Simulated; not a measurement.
This geometry of C$_{2}$H$_{4}$O$_{3}$S (10 atoms, charge 0, multiplicity 1) is a first-order saddle point.

Theory: RKS PBE-D4/def2-SVP.

```xyz
10
Properties=species:S:1:pos:R:3
O 0.783 -1.738 1.199
C 0.212 -0.673 1.208
O 0.714 0.452 1.779
S -1.401 -0.322 0.430
C -0.674 0.054 -1.254
O -0.190 1.344 -1.406
H 1.569 0.182 2.190
H -1.525 -0.080 -1.950
H 0.075 -0.749 -1.445
H 0.519 1.480 -0.748
```

Question: Which two structures does it join? (They come from a converged band through this point; their orientation in space is the band's.)

Answer: No bond is made or broken. The dihedral O3–C2–S4–C5 goes from 4 to -176°.

Initial state:

```xyz
10
Properties=species:S:1:pos:R:3
O 0.083 -1.164 2.469
C 0.068 -0.673 1.364
O 1.110 0.072 0.859
S -1.294 -0.804 0.232
C -0.605 0.087 -1.276
O -0.346 1.430 -1.105
H 1.792 0.072 1.566
H -1.417 -0.036 -2.021
H 0.277 -0.513 -1.594
H 0.415 1.477 -0.490
```

Final state:

```xyz
10
Properties=species:S:1:pos:R:3
O 1.254 0.387 0.630
C 0.415 -0.388 1.075
O 0.520 -0.990 2.275
S -1.091 -0.855 0.264
C -0.714 0.081 -1.338
O -0.513 1.429 -1.178
H 1.352 -0.648 2.672
H -1.617 -0.099 -1.955
H 0.152 -0.464 -1.777
H 0.326 1.496 -0.665
```

Question: How far does it lie above each of them?

Answer: 9.9 kcal/mol above the first and 13.6 kcal/mol above the second. This is the barrier of this one path; another mechanism may lie lower.

The run took 2.7 min on 2 threads of Arm Neoverse V1 (shared host), peak memory 0.14 GiB.
